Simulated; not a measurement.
**One shape, several levels: triplet C5H7N**

Aim: a comparison of 6 runs (UB3LYP/6-31G*, UBLYP/cc-pVDZ, USVWN5/cc-pVDZ, UMP2/cc-pVDZ, UCCSD/cc-pVDZ) of triplet C5H7N. 

The calculation is run with an electronic-structure code.

24 further runs of the same task are left out: 24 set aside as unsound or not needed. Runs told in other sessions of the task aren't counted.

## (1) The system as given

C5H7N has 13 atoms, charge 0, and is taken as a triplet. As SMILES of the parent species, `Cc1cc[nH]c1`. Geometry: relaxed at PBE0-D4/def2-TZVP. That shape belongs to the parent species and isn't relaxed for this state.

Bond lengths: C1–C2 1.490 Å, C2–C3 1.421 Å, C3–C4 1.371 Å, C4–N5 1.361 Å, C2–C6 1.373 Å, N5–C6 1.366 Å, C1–H7 1.094 Å, C1–H8 1.094 Å, C1–H9 1.092 Å, C3–H10 1.080 Å, C4–H11 1.078 Å, N5–H12 1.003 Å, C6–H13 1.079 Å. Some angles: C1–C2–C3 126.9°, C1–C2–C6 126.6°, C3–C2–C6 106.5°, C2–C3–C4 107.8°, C3–C4–N5 107.7°, C4–N5–C6 109.7°, C2–C6–N5 108.3°, C2–C1–H7 111.6°, C2–C1–H8 111.6°, C2–C1–H9 111.1°.

## (2) The energy at UB3LYP/6-31G(d) (spherical functions) (run 1)

molecule.yaml reads:

```yaml
crystal:
  periodic: [false, false, false]
  atoms:
    - {symbol: C, position_ang: [-0.454960, -0.682720, 1.762210]}
    - {symbol: C, position_ang: [-0.106710, -0.158560, 0.411770]}
    - {symbol: C, position_ang: [0.548260, -0.862120, -0.634670]}
    - {symbol: C, position_ang: [0.671020, -0.009580, -1.700840]}
    - {symbol: "N", position_ang: [0.117470, 1.181760, -1.343300]}
    - {symbol: C, position_ang: [-0.357450, 1.103910, -0.065170]}
    - {symbol: H, position_ang: [0.435410, -1.003690, 2.310490]}
    - {symbol: H, position_ang: [-1.123260, -1.546220, 1.697970]}
    - {symbol: H, position_ang: [-0.956020, 0.079100, 2.362490]}
    - {symbol: H, position_ang: [0.891120, -1.885340, -0.603750]}
    - {symbol: H, position_ang: [1.105180, -0.156940, -2.676610]}
    - {symbol: H, position_ang: [0.065780, 1.993740, -1.929300]}
    - {symbol: H, position_ang: [-0.835840, 1.946680, 0.408690]}
basis:
  gaussian:
    orbitals: 6-31G_st_-spherical.json
magnetization:
  spin_polarized: true
  initial_magnetization: 2
hamiltonian:
  xc: {name: B3LYP}
accuracy: high
output: {orbitals: {seedname: orbitals}}
```

The basis set 6-31G* is read from a file made from the Basis Set Exchange's data (not shown).

The run is started by

```sh
dft run molecule.yaml --threads 1 --pin off --max-ram 3480MiB --events-out events.jsonl --progress --plain --runs-dir runs
```

The log of the run:

```text
Warning: RAYON_NUM_THREADS=1 ignored (pool sized by the plan → 1); use --threads N
Functional definition: B3LYP
  name "B3LYP"
  parameter a0 = 0.2
  parameter ax = 0.72
  parameter ac = 0.81
  exchange = (1 - a0 - ax)*slater_x + ax*b88_x + a0*exact_x
  correlation = (1 - ac)*vwn_rpa_c + ac*lyp_c
2481 factors; integrals over basis functions are off by at most 3.2e-9 eV
mean field evaluation 1: about -6775.5556 eV, gradient 4.1e1 eV
mean field evaluation 2: about -6773.1620 eV, gradient 4.7e1 eV
mean field evaluation 4: about -6783.6579 eV, gradient 4.6e0 eV
mean field evaluation 8: about -6784.0699 eV, gradient 1.8e-1 eV
mean field evaluation 16: about -6784.0703 eV, gradient 1.4e-2 eV
mean field evaluation 32: about -6784.0704 eV, gradient 1.1e-6 eV
mean field -6784.07036820 eV, -249.3099876233 hartree, gradient 7.6e-8 eV, S^2 2.007419; 2 other end points of the search recorded, 0 dependent functions left out
reference -6784.07040664 eV, -249.3099890359 hartree; 23, 21 occupied and 75, 77 virtual orbitals, 2481 factors
Total energy: -6784.07040664 eV, -249.3099890359 hartree
```

Run time: 37 s. Hardware: 1 thread of Arm Neoverse V2, shared host; peak memory 0.53 GiB.

## (3) A single-point energy at UB3LYP/6-31G(d) (Cartesian functions) (run 2)

Changes to molecule.yaml since step 2:

```diff
@@ -18,3 +18,8 @@
   gaussian:
-    orbitals: 6-31G_st_-spherical.json
+    orbitals: "6-31G*"
+accuracy: high
+output:
+  orbitals: {seedname: orbitals}
+hamiltonian:
+  xc: {name: B3LYP}
 magnetization:
@@ -22,5 +27 @@
   initial_magnetization: 2
-hamiltonian:
-  xc: {name: B3LYP}
-accuracy: high
-output: {orbitals: {seedname: orbitals}}
```

The run is started by

```sh
dft run molecule.yaml --threads 1 --pin off --max-ram 3480MiB --events-out events.jsonl --progress --plain --runs-dir runs
```

The log of the run:

```text
Warning: RAYON_NUM_THREADS=1 ignored (pool sized by the plan → 1); use --threads N
Functional definition: B3LYP
  name "B3LYP"
  parameter a0 = 0.2
  parameter ax = 0.72
  parameter ac = 0.81
  exchange = (1 - a0 - ax)*slater_x + ax*b88_x + a0*exact_x
  correlation = (1 - ac)*vwn_rpa_c + ac*lyp_c
2518 factors; integrals over basis functions are off by at most 3.3e-9 eV
mean field evaluation 1: about -6775.7470 eV, gradient 4.2e1 eV
mean field evaluation 2: about -6773.2917 eV, gradient 4.8e1 eV
mean field evaluation 4: about -6783.9024 eV, gradient 4.7e0 eV
mean field evaluation 8: about -6784.2040 eV, gradient 1.6e-1 eV
mean field evaluation 16: about -6784.2043 eV, gradient 1.4e-2 eV
mean field evaluation 32: about -6784.2044 eV, gradient 2.5e-6 eV
mean field -6784.20437267 eV, -249.3149121968 hartree, gradient 5.6e-8 eV, S^2 2.007411; 2 other end points of the search recorded, 0 dependent functions left out
reference -6784.20441113 eV, -249.3149136102 hartree; 23, 21 occupied and 81, 83 virtual orbitals, 2518 factors
Total energy: -6784.20441113 eV, -249.3149136102 hartree
```

It took 35 s on 1 thread of Arm Neoverse V2, shared host; peak memory 0.56 GiB.

Runs 3 to 4 aren't shown in full; the table further down has their settings and results.

## (4) A single-point energy at UMP2/cc-pVDZ (run 5)

run.yaml reads:

```yaml
crystal:
  periodic: [false, false, false]
  atoms:
    - {symbol: C, position_ang: [-0.454960, -0.682720, 1.762210]}
    - {symbol: C, position_ang: [-0.106710, -0.158560, 0.411770]}
    - {symbol: C, position_ang: [0.548260, -0.862120, -0.634670]}
    - {symbol: C, position_ang: [0.671020, -0.009580, -1.700840]}
    - {symbol: N, position_ang: [0.117470, 1.181760, -1.343300]}
    - {symbol: C, position_ang: [-0.357450, 1.103910, -0.065170]}
    - {symbol: H, position_ang: [0.435410, -1.003690, 2.310490]}
    - {symbol: H, position_ang: [-1.123260, -1.546220, 1.697970]}
    - {symbol: H, position_ang: [-0.956020, 0.079100, 2.362490]}
    - {symbol: H, position_ang: [0.891120, -1.885340, -0.603750]}
    - {symbol: H, position_ang: [1.105180, -0.156940, -2.676610]}
    - {symbol: H, position_ang: [0.065780, 1.993740, -1.929300]}
    - {symbol: H, position_ang: [-0.835840, 1.946680, 0.408690]}
basis:
  gaussian:
    orbitals: cc-pVDZ
magnetization:
  spin_polarized: true
  initial_magnetization: 2
correlation:
  method: mp2
  frozen_orbitals: {C: 1, H: 0, "N": 1}
accuracy: high
```

The run is started by

```sh
dft run run.yaml --threads 1 --pin off --max-ram 3480MiB --events-out events.jsonl --progress --plain --runs-dir runs
```

The log of the run:

```text
Warning: RAYON_NUM_THREADS=1 ignored (pool sized by the plan → 1); use --threads N
Functional definition: HF
  name "HF"
  exchange = exact_x
  correlation = 0
2903 factors; integrals over basis functions are off by at most 6.5e-9 eV
mean field evaluation 1: about -6736.7059 eV, gradient 2.4e1 eV
mean field evaluation 2: about -6737.0461 eV, gradient 2.4e1 eV
mean field evaluation 4: about -6740.8343 eV, gradient 3.5e0 eV
mean field evaluation 8: about -6740.9799 eV, gradient 4.8e-1 eV
mean field evaluation 16: about -6741.1900 eV, gradient 1.4e-1 eV
mean field -6741.19066264 eV, -247.7341875088 hartree, gradient 2.8e-8 eV, S^2 2.220001; 0 other end points of the search recorded, 0 dependent functions left out
6 core orbitals not correlated: weight in the atoms' cores, before any rotation towards them, 1.000 or more for the frozen orbitals, at most 0.000 for the correlated occupied ones
reference -6741.19066264 eV, -247.7341875088 hartree; 17, 15 occupied and 96, 98 virtual orbitals, 2903 factors
second order -20.99563747 eV of doubles, -0.00000000 eV of singles
Total energy: -6762.18630010 eV, -248.5057629543 hartree
```

Wall time 11 s (1 thread of Arm Neoverse V2, shared host); peak memory 0.52 GiB.

## (5) The energy at UCCSD/cc-pVDZ (run 6)

molecule.yaml reads:

```yaml
basis:
  gaussian: {orbitals: cc-pVDZ}
crystal:
  periodic: [false, false, false]
  atoms:
    - symbol: C
      position_ang: [-0.454960, -0.682720, 1.762210]
    - symbol: C
      position_ang: [-0.106710, -0.158560, 0.411770]
    - symbol: C
      position_ang: [0.548260, -0.862120, -0.634670]
    - symbol: C
      position_ang: [0.671020, -0.009580, -1.700840]
    - symbol: N
      position_ang: [0.117470, 1.181760, -1.343300]
    - symbol: C
      position_ang: [-0.357450, 1.103910, -0.065170]
    - symbol: H
      position_ang: [0.435410, -1.003690, 2.310490]
    - symbol: H
      position_ang: [-1.123260, -1.546220, 1.697970]
    - symbol: H
      position_ang: [-0.956020, 0.079100, 2.362490]
    - symbol: H
      position_ang: [0.891120, -1.885340, -0.603750]
    - symbol: H
      position_ang: [1.105180, -0.156940, -2.676610]
    - symbol: H
      position_ang: [0.065780, 1.993740, -1.929300]
    - symbol: H
      position_ang: [-0.835840, 1.946680, 0.408690]
magnetization: {spin_polarized: true, initial_magnetization: 2}
correlation: {method: ccsd, frozen_orbitals: {C: 1, H: 0, "N": 1}}
accuracy: high
scf: {omitted_lower_state_checks: [cluster_reference, increment]}
```

The run is started by

```sh
dft run molecule.yaml --threads 1 --pin off --max-ram 3480MiB --events-out events.jsonl --progress --plain --runs-dir runs
```

The log of the run:

```text
Warning: RAYON_NUM_THREADS=1 ignored (pool sized by the plan → 1); use --threads N
[... 12 lines left out ...]
6 core orbitals not correlated: weight in the atoms' cores, before any rotation towards them, 1.000 or more for the frozen orbitals, at most 0.000 for the correlated occupied ones
[... 36 lines left out ...]
Total energy: -6764.12427049 eV, -248.5769820524 hartree
Checks for a lower state left out: cluster_reference, increment
```

It took 4.8 min on 1 thread of Arm Neoverse V2, shared host; peak memory 3.1 GiB.

## (6) All runs side by side

```tsv
run	level	Cartesian functions	frozen core orbitals	energy (Eh)	HOMO energy (eV)	⟨S²⟩	wall time
1	UB3LYP/6-31G* (spherical functions)	no	–	-249.309989	-0.71	2.007	37 s
2	UB3LYP/6-31G* (Cartesian functions)	yes	–	-249.314914	-0.71	2.007	35 s
3	UBLYP/cc-pVDZ	no	–	-249.204205	0.16	2.005	25 s
4	USVWN5/cc-pVDZ	no	–	-247.070880	-0.04	2.003	14 s
5	UMP2/cc-pVDZ	no	6	-248.505763	–	2.220	11 s
6	UCCSD/cc-pVDZ	no	6	-248.576982	–	2.220	4.8 min
```

## (7) Summary of results

```
                                          quantity          value
                               run 6: total energy  -248.57698 Eh
run 6: correlation energy (6 core orbitals frozen)     -842.8 mEh
          run 6: ⟨S²⟩ of the reference determinant          2.220
                              run 6: T1 diagnostic          0.034
```

What this shows: Totals of different functionals can't be ranked against each other. Spin contamination of the reference: run 5 ⟨S²⟩ = 2.22, run 6 ⟨S²⟩ = 2.22. All runs together took 6.9 min, the longest 4.8 min.
